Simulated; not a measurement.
in.yaml

```yaml
crystal:
  periodic: [false, false, false]
  atoms:
    - {symbol: P, position_ang: [0.000000, -0.744588, 1.759041]}
    - {symbol: Ge, position_ang: [0.000000, 0.588281, 0.024091]}
    - {symbol: P, position_ang: [0.000000, -0.643960, -1.905161]}
    - {symbol: H, position_ang: [0.000000, 0.273623, 2.754085]}
basis:
  gaussian: {orbitals: cc-pVDZ}
magnetization: {spin_polarized: false, initial_magnetization: 1}
correlation: {method: bccd_t, electrons: outside_noble_gas}
```

```sh
$ dft run in.yaml --threads 1 --pin off --events-out ev --progress --plain --max-ram 2393MiB
```

(1) Roughly how long does this take on 1 thread of Arm Neoverse N1, shared host, and how much host memory?

```
759 factors; integrals over basis functions are off by at most 8.3e-4 eV
mean field evaluation 1: about -75028.5391 eV, gradient 1.2e1 eV
mean field evaluation 2: about -75028.5467 eV, gradient 1.2e1 eV
mean field evaluation 4: about -75029.6237 eV, gradient 3.0e0 eV
mean field evaluation 8: about -75029.8670 eV, gradient 1.9e-1 eV
mean field evaluation 16: about -75029.6161 eV, gradient 3.0e0 eV
mean field evaluation 32: about -75029.8682 eV, gradient 2.0e-4 eV
mean field evaluation 64: about -75029.8410 eV, gradient 1.8e-3 eV
mean field evaluation 96: about -75029.8581 eV, gradient 4.0e-1 eV
mean field evaluation 128: about -75029.8191 eV, gradient 2.2e0 eV
mean field evaluation 160: about -75029.4629 eV, gradient 3.3e0 eV
...
cycle  12  -9.71698329 eV  change    1.2e-3 eV  update   1.1e-3
cycle  13  -9.71630136 eV  change    6.8e-4 eV  update   7.9e-4
cycle  14  -9.71818862 eV  change   -1.9e-3 eV  update   5.9e-4
cycle  15  -9.71837442 eV  change   -1.9e-4 eV  update   4.0e-4
cycle  16  -9.71803151 eV  change    3.4e-4 eV  update   2.4e-4
cycle  17  -9.71822544 eV  change   -1.9e-4 eV  update   1.5e-4
cycle  18  -9.71828837 eV  change   -6.3e-5 eV  update   9.7e-5
cycle  19  -9.71826260 eV  change    2.6e-5 eV  update   5.9e-5
cycle  20  -9.71826738 eV  change   -4.8e-6 eV  update   3.0e-5
cycle  21  -9.71827286 eV  change   -5.5e-6 eV  update   1.8e-5
perturbative correction -0.49032693 eV, -0.0180191822 hartree
Total energy: -75040.07684204 eV, -2757.6719599541 hartree
```

Answers

(1) 2.3 min wall and 0.29 GiB.
